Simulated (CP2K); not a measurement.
# BHOF (SMILES [O]BF) at PM3

What is the energy difference between two shapes of BHOF at PM3? 

The calculation is run with CP2K 2026.2.

3 further runs of the same task are left out: 1 that didn't finish, 2 set aside as unsound or not needed.

### 1 The molecule

The species is BHOF (4 atoms), meant as a doublet with charge 0. SMILES: `[O]BF`. The shape is that of a GFN2-xTB optimisation.

Bond lengths: O1–B2 1.245 Å, B2–F3 1.330 Å, B2–H4 1.235 Å. Angles: O1–B2–F3 137.8°, O1–B2–H4 112.3°, F3–B2–H4 110.0°.

### 2 Energy and forces at PM3

The input, job.inp:

```
&GLOBAL
   PROJECT job
   RUN_TYPE ENERGY_FORCE
   PRINT_LEVEL MEDIUM
&END GLOBAL

&FORCE_EVAL
   METHOD QUICKSTEP
   &DFT
      CHARGE 0
      MULTIPLICITY 2
      UNRESTRICTED_KOHN_SHAM T
      &QS
         METHOD PM3
         EPS_DEFAULT 1.0E-10
         &SE
            &COULOMB
               CUTOFF [angstrom] 50
               RC_RANGE [angstrom] 0
            &END COULOMB
            &EXCHANGE
               CUTOFF [angstrom] 50
               RC_RANGE [angstrom] 0
            &END EXCHANGE
         &END SE
      &END QS
      &POISSON
         PERIODIC NONE
         POISSON_SOLVER ANALYTIC
      &END POISSON
      ! self-consistent field
      &SCF
         SCF_GUESS ATOMIC
         EPS_SCF 1.0E-06
         MAX_SCF 100
         ADDED_MOS 8
         &DIAGONALIZATION
            ALGORITHM STANDARD
         &END DIAGONALIZATION
         &MIXING
            METHOD DIRECT_P_MIXING
            ALPHA 0.4
         &END MIXING
      &END SCF
      ! extra output
      &PRINT
         &MOMENTS
            PERIODIC F
            REFERENCE COM
            MAX_MOMENT 1
         &END MOMENTS
         &MO ON
            ENERGIES T
            OCCUPATION_NUMBERS T
            NDIGITS 6
            &EACH
               QS_SCF 0
            &END EACH
            ADD_LAST NUMERIC
         &END MO
         &HIRSHFELD OFF
         &END HIRSHFELD
      &END PRINT
   &END DFT
   ! structure
   &SUBSYS
      &CELL
         ABC [angstrom] 14.4 13.3 13.2
         PERIODIC NONE
      &END CELL
      &COORD
         O      8.399010     7.161390     5.997320
         B      7.234190     6.892730     6.346100
         F      6.000990     7.296480     6.053860
         H      7.195010     6.003520     7.202680
      &END COORD
   &END SUBSYS
   &PRINT
      &FORCES ON
      &END FORCES
   &END PRINT
&END FORCE_EVAL
```

On the command line:

```bash
OMP_NUM_THREADS=1 cp2k.psmp -i job.inp > job.out 2>&1
```

What it wrote:

```text
CP2K| version string:                                       CP2K version 2026.2
[...]
 GLOBAL| Method name                                                        CP2K
[...]
 GLOBAL| Run type                                                   ENERGY_FORCE
[...]
 *** WARNING in qs_environment.F:2191 :: More ADDED_MOs requested for beta ***
 *** spin than available.                                                  ***
 *** WARNING in qs_environment.F:2210 :: More added MOs requested than     ***
 *** available. The full set of unoccupied MOs will be used. Use           ***
 *** 'ADDED_MOS -1' to always use all available MOs and to get rid of this ***
[...]
                             - Atoms:                                          4
[...]
                             - Spherical basis functions:                     13
[...]
 Number of electrons:                                                          9
[...]
     1 P_Mix/Diag. 0.40E+00    0.0     0.36430256       -26.9158003954 -2.69E+01
[...]
    21 DIIS/Diag.  0.29E-06    0.0     0.00000070       -29.6910102157 -1.15E-11
  *** SCF run converged in    21 steps ***
  Core-core repulsion energy [eV]:                            647.64946548391208
  Core Hamiltonian energy [eV]:                             -1365.91443081377406
  Two-electron integral energy [eV]:                         -179.33702147694879
  Electronic energy [eV]:                                   -1455.58294155224849
  Total energy [eV]:                                         -807.93347606833652
  Atomic reference energy [eV]:                               803.58826470307611
  Heat of formation [kcal/mol]:                              -100.20296246736083
[...]
 SE_DIPOLE| Moment [Debye]         -0.13122373       0.53421212      -0.50401097
 SE_DIPOLE| Derivative [a.u.]       0.00000000       0.00000000       0.00000000
 ENERGY| Total FORCE_EVAL ( QS ) energy [hartree]            -29.691010215701048
 FORCES| Atomic forces [hartree/bohr]
 FORCES|   Atom     x               y               z               |f|
 FORCES|      1  2.46070602E-02  1.17654144E-02 -1.32071833E-02   3.03044894E-02
 FORCES|      2 -2.71466733E-02 -3.28873200E-02  3.36619885E-02   5.43290637E-02
 FORCES|      3 -8.82915993E-03  1.66998479E-02 -1.53418449E-02   2.43353897E-02
 FORCES|      4  1.13687731E-02  4.42205768E-03 -5.11296036E-03   1.32267138E-02
 FORCES| Sum    -1.43982049E-16 -2.22044605E-16 -5.55111512E-17
 FORCES| Total atomic force                                       2.70399935E-16
[...]
```

It took 0.44 s on 1 thread of Arm Neoverse N1, shared host; peak memory 0.14 GiB.

### 3 The distorted shape, same level

The input, gas.inp:

```
&GLOBAL
   PROJECT gas
   RUN_TYPE ENERGY_FORCE
   PRINT_LEVEL MEDIUM
&END GLOBAL

&FORCE_EVAL
   METHOD Quickstep
   &DFT
      CHARGE 0
      MULTIPLICITY 2
      SPIN_POLARIZED T
      &QS
         METHOD PM3
         EPS_DEFAULT 1.0E-10
         &SE
            &COULOMB
               CUTOFF [angstrom] 50
               RC_RANGE [angstrom] 0
            &END COULOMB
            &EXCHANGE
               CUTOFF [angstrom] 50
               RC_RANGE [angstrom] 0
            &END EXCHANGE
         &END SE
      &END QS
      &POISSON
         PERIODIC NONE
         POISSON_SOLVER ANALYTIC
      &END POISSON
      &SCF
         SCF_GUESS ATOMIC
         EPS_SCF 1.0E-06
         MAX_SCF 100
         ADDED_MOS 8
         &DIAGONALIZATION
            ALGORITHM STANDARD
         &END DIAGONALIZATION
         &MIXING
            METHOD DIRECT_P_MIXING
            ALPHA 0.4
         &END MIXING
      &END SCF
      &PRINT
         &MOMENTS
            PERIODIC F
            REFERENCE COM
            MAX_MOMENT 1
         &END MOMENTS
         &MO ON
            ENERGIES T
            OCCUPATION_NUMBERS T
            NDIGITS 6
            &EACH
               QS_SCF 0
            &END EACH
            ADD_LAST NUMERIC
         &END MO
         &HIRSHFELD OFF
         &END HIRSHFELD
      &END PRINT
   &END DFT
   &SUBSYS
      &CELL
         ABC [angstrom] 14.5 13.3 13.1
         PERIODIC NONE
      &END CELL
      &COORD
         O      8.503900     7.143132     5.979308
         B      7.285384     6.800742     6.249923
         F      5.996100     7.320842     6.032460
         H      7.254048     5.979158     7.120691
      &END COORD
   &END SUBSYS
   &PRINT
      &FORCES ON
      &END FORCES
   &END PRINT
&END FORCE_EVAL
```

On the command line:

```bash
OMP_NUM_THREADS=1 cp2k.psmp -i gas.inp -o gas.out
```

What it wrote:

```text
CP2K| version string:                                       CP2K version 2026.2
[...]
 GLOBAL| Method name                                                        CP2K
[...]
 GLOBAL| Run type                                                   ENERGY_FORCE
[...]
 *** WARNING in qs_environment.F:2191 :: More ADDED_MOs requested for beta ***
 *** spin than available.                                                  ***
 *** WARNING in qs_environment.F:2210 :: More added MOs requested than     ***
 *** available. The full set of unoccupied MOs will be used. Use           ***
 *** 'ADDED_MOS -1' to always use all available MOs and to get rid of this ***
[...]
                             - Atoms:                                          4
[...]
                             - Spherical basis functions:                     13
[...]
 Number of electrons:                                                          9
[...]
     1 P_Mix/Diag. 0.40E+00    0.0     0.35904248       -27.0220994175 -2.70E+01
[...]
    25 DIIS/Diag.  0.69E-06    0.0     0.00000064       -29.6880982394 -6.10E-12
  *** SCF run converged in    25 steps ***
  Core-core repulsion energy [eV]:                            629.69851819345024
  Core Hamiltonian energy [eV]:                             -1365.64272105433270
  Two-electron integral energy [eV]:                         -143.82006860270812
  Electronic energy [eV]:                                   -1437.55275535568694
  Total energy [eV]:                                         -807.85423716223659
  Atomic reference energy [eV]:                               803.58826470307611
  Heat of formation [kcal/mol]:                               -98.37566973832074
[...]
 SE_DIPOLE| Moment [Debye]         -0.33766556       0.81965085      -0.14186032
 SE_DIPOLE| Derivative [a.u.]       0.00000000       0.00000000       0.00000000
 ENERGY| Total FORCE_EVAL ( QS ) energy [hartree]            -29.688098239354662
 FORCES| Atomic forces [hartree/bohr]
 FORCES|   Atom     x               y               z               |f|
 FORCES|      1 -2.27528762E-02  1.26494189E-03 -4.92839643E-03   2.33148567E-02
 FORCES|      2 -3.50125986E-02  1.10920696E-02  1.39839938E-02   3.92997220E-02
 FORCES|      3  4.79707360E-02 -5.71052012E-03 -7.93010479E-03   4.89559814E-02
 FORCES|      4  9.79473870E-03 -6.64649134E-03 -1.12549258E-03   1.18903106E-02
 FORCES| Sum     1.40512602E-16 -5.55111512E-17  1.11022302E-16
 FORCES| Total atomic force                                       1.87486615E-16
[...]
```

Wall time 0.46 s (1 thread of Arm Neoverse N1, shared host); peak memory 0.14 GiB.

### 4 Outcome

At PM3:

```
                                                  quantity            value
                                 first shape: total energy     -29.69101 Eh
                                first shape: dipole moment           0.75 D
           first shape: HOMO energy (highest over α and β)        -12.26 eV
            first shape: LUMO energy (lowest over α and β)         -2.00 eV
    first shape: heat of formation at this unrelaxed shape  -100.2 kcal/mol
                     first shape: largest force on an atom       2.794 eV/Å
                             distorted shape: total energy     -29.68810 Eh
                            distorted shape: dipole moment           0.90 D
       distorted shape: HOMO energy (highest over α and β)        -12.40 eV
        distorted shape: LUMO energy (lowest over α and β)         -1.96 eV
distorted shape: heat of formation at this unrelaxed shape   -98.4 kcal/mol
                 distorted shape: largest force on an atom       2.517 eV/Å
                    energy change with the atoms displaced         0.079 eV
```

With the atoms displaced the energy rises by 0.08 eV (7.6 kJ/mol). The first shape isn't relaxed at this level, so the change isn't measured from a minimum. The largest force (first shape) is 2.79 eV/Å: the shape isn't a stationary point for this species at this level.
